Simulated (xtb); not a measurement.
xtb was given this input:
```
$ xtb mol.xyz --gfn 1 --chrg -1 --uhf 0 --json

# file mol.xyz
8

C      1.53299942     0.71450865    -0.07982546
C      0.06095953     0.70378944    -0.22714829
S     -0.80517238    -0.73669354     0.18351772
H     -2.02845725    -0.24935278    -0.03240556
H     -0.41201640     1.36171374    -0.93464300
H      1.87938030     1.72772034     0.12702719
H      1.83695475     0.06093026     0.73566701
H      2.04314293     0.37629641    -0.99008672
```

Q: Give the Mulliken partial charges in atom order at the level GFN1-xTB (xtb).

A: C1 -0.02, C2 -0.46, S3 -0.32, H4 0.02, H5 -0.06, H6 -0.07, H7 -0.04, H8 -0.07

Q: Predict the HOMO-LUMO gap from GFN1-xTB.

A: 2.98 eV
